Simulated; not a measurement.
Computed with B3LYP-D3(BJ)/def2-TZVP. No frequencies were computed at this level; a stability line speaks of the orbitals, not of the geometry.

Input:
```yaml
crystal:
  periodic: [false, false, false]
  atoms:
    - { symbol: C, position_ang: [0.582261, 0.126093, 0.200317] }
    - { symbol: C, position_ang: [-0.582252, -0.126107, 0.272653] }
    - { symbol: H, position_ang: [1.606419, 0.347934, 0.136585] }
    - { symbol: H, position_ang: [-1.606424, -0.347918, 0.336267] }
basis:
  gaussian: { orbitals: def2-tzvp }
hamiltonian:
  xc: b3lyp
  dispersion: d3bj
relax:
  max_steps: 150
```

Output:

```
Functional definition: B3LYP
448 factors; their error is unknown
mean field evaluation 1: about -2100.4211 eV, gradient 4.5e1 eV
mean field evaluation 2: about -2099.6194 eV, gradient 4.7e1 eV
mean field evaluation 4: about -2105.1918 eV, gradient 1.4e-1 eV
mean field evaluation 8: about -2105.1874 eV, gradient 3.8e-1 eV
mean field evaluation 16: about -2105.1876 eV, gradient 4.5e-5 eV
mean field -2105.18762234 eV, -77.3642181735 hartree, gradient 4.5e-5 eV, S^2 0.000000; 0 other end points of the search recorded, 0 dependent functions left out
reference -2105.18781011 eV, -77.3642250741 hartree; 7, 7 occupied and 67, 67 virtual orbitals, 448 factors
relax step   1: F+E_penalty+E_count = -2105.24949045 eV  Δ(F+E_penalty+E_count) = +0.000e0 eV  max|allowed force component| = 5.166e-1 eV/Å  Δτ_max = 0.0000 Å  (27 SCF iters, accepted)
these checks for a lower state are left out or cut short: starts, cluster_reference, orbital_swaps, neighbouring_geometries, increment
448 factors; their error is unknown
mean field -2105.19459273 eV, -77.3644743306 hartree, gradient 2.6e-5 eV, S^2 0.000000; 0 other end points of the search recorded, 0 dependent functions left out
reference -2105.19478102 eV, -77.3644812500 hartree; 7, 7 occupied and 67, 67 virtual orbitals, 448 factors
relax step   2: F+E_penalty+E_count = -2105.25637251 eV  Δ(F+E_penalty+E_count) = -6.882e-3 eV  max|allowed force component| = 1.121e-1 eV/Å  Δτ_max = 0.0115 Å  (30 SCF iters, accepted)
these checks for a lower state are left out or cut short: starts, cluster_reference, orbital_swaps, neighbouring_geometries, increment
448 factors; their error is unknown
mean field evaluation 32: about -2105.1949 eV, gradient 2.6e-5 eV
mean field -2105.19494002 eV, -77.3644870935 hartree, gradient 2.6e-5 eV, S^2 0.000000; 0 other end points of the search recorded, 0 dependent functions left out
reference -2105.19512843 eV, -77.3644940175 hartree; 7, 7 occupied and 67, 67 virtual orbitals, 448 factors
relax step   3: F+E_penalty+E_count = -2105.25669967 eV  Δ(F+E_penalty+E_count) = -3.272e-4 eV  max|allowed force component| = 2.936e-3 eV/Å  Δτ_max = 0.0028 Å  (31 SCF iters, accepted)
448 factors; their error is unknown
mean field -2105.19494002 eV, -77.3644870935 hartree, gradient 1.0e-5 eV, S^2 0.000000; 1 other end points of the search recorded, 0 dependent functions left out
reference -2105.19512843 eV, -77.3644940175 hartree; 7, 7 occupied and 67, 67 virtual orbitals, 448 factors
Total energy: -2105.25688808 eV, -77.3667636426 hartree
Atom 0 at     0.583744     0.126418     0.200210 Å, force     0.002915     0.000686    -0.000366 eV/Å
Atom 1 at    -0.583737    -0.126426     0.272737 Å, force    -0.002935    -0.000647     0.000221 eV/Å
Atom 2 at     1.620377     0.350953     0.135730 Å, force     0.001653     0.000324     0.000011 eV/Å
Atom 3 at    -1.620379    -0.350943     0.337144 Å, force    -0.001633    -0.000363     0.000134 eV/Å
Dipole moment:    -0.000002     0.000005    -0.000017 e Å
```

Cost: very roughly 1.9 core-seconds.
